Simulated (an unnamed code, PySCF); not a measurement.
Isomers of C3H9N. All species are isolated molecules in the gas phase. One relaxed conformer stands for each flexible species; it need not be the lowest. Strings in code marks are SMILES.

Quantity: electronic energy of isomers of C3H9N relative to `CC(C)N` (C–C–N–H torsion 62°), in kcal/mol.

Level 1: frozen-core MP2/cc-pVTZ // B3LYP-D3(BJ)/def2-TZVP (unnamed code)
Level 2: B3LYP/6-311+G** // B3LYP-D3(BJ)/def2-TZVP (PySCF)
Level 3: BP86/6-31G* // B3LYP-D3(BJ)/def2-TZVP (PySCF)
Level 4: PBE/6-31G* // B3LYP-D3(BJ)/def2-TZVP (PySCF)

```json
[
 {"species": "`CN(C)C`", "level 1": "14.3", "level 2": "13.2", "level 3": "8.03", "level 4": "8.17"},
 {"species": "`CCNC` (C–C–N–C torsion 64°)", "level 1": "10.6", "level 2": "8.84", "level 3": "6.01", "level 4": "6.14"},
 {"species": "`CCCN` (C–C–C–N torsion -63°, C–C–N–H torsion 62°)", "level 1": "3.02", "level 2": "2.28", "level 3": "1.93", "level 4": "1.94"}
]
```
